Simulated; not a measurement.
ClNa, charge -1, doublet, at the geometry of the source list (a state made from the parent by changing its charge; the spin is typed, not shown lowest) (a gas-phase anion, which may not be bound at this level). Base run: B3LYP/6-31G** in the program.

The input:
Input:
```yaml
crystal:
  periodic: [false, false, false]
  atoms:
    - {symbol: Na, position_ang: [-0.68920000, -0.60870000, -0.64730000]}
    - {symbol: Cl, position_ang: [0.68920000, 0.60870000, 0.64730000]}
basis:
  gaussian:
    orbitals: 6-31G__.json
hamiltonian:
  xc: b3lyp
total_charge: -1
magnetization: {spin_polarized: true, initial_magnetization: 1}
```
The basis file holds 6-31G** in the JSON format of the Basis Set Exchange.

The bond that is stretched is that between atoms 1 and 2. A test that says stable can miss a lower solution.

Variants of this job, named by their change:

```
change                                                           ΔE vs base (kcal/mol)  <S^2>       stability test says
---------------------------------------------------------------  ---------------------  -----  ------------------------
base                                                                             0.000  0.750                   minimum
spin_polarized = on; lower_state_search = off                                    0.000  0.750  undecided (no full test)
spin_polarized = on; lower_state_search = standard                               0.000  0.750                   minimum
bond × 1.25                                                                      -2.08  0.750                   minimum
spin_polarized = on; lower_state_search = off; bond × 1.25                       -2.08  0.750  undecided (no full test)
spin_polarized = on; lower_state_search = standard; bond × 1.25                  -2.08  0.750                   minimum
bond × 1.5                                                                        6.91  0.750                   minimum
spin_polarized = on; lower_state_search = off; bond × 1.5                         6.91  0.750  undecided (no full test)
spin_polarized = on; lower_state_search = standard; bond × 1.5                    6.91  0.750                   minimum
bond × 1.8                                                                       15.61  0.750                   minimum
spin_polarized = on; lower_state_search = off; bond × 1.8                        15.61  0.750  undecided (no full test)
spin_polarized = on; lower_state_search = standard; bond × 1.8                   15.61  0.750                   minimum
bond × 2.2                                                                       22.35  0.750                   minimum
spin_polarized = on; lower_state_search = off; bond × 2.2                        22.35  0.750  undecided (no full test)
spin_polarized = on; lower_state_search = standard; bond × 2.2                   22.35  0.750                   minimum
bond × 3.0                                                                       27.55  0.751                   minimum
spin_polarized = on; lower_state_search = off; bond × 3.0                        27.55  0.751  undecided (no full test)
spin_polarized = on; lower_state_search = standard; bond × 3.0                   27.55  0.751                   minimum
```

A gas-phase anion may not be bound at this level; its values then depend on the basis.

On stretching, the SCF can end on different states; <S^2> shows the spin contamination of each.
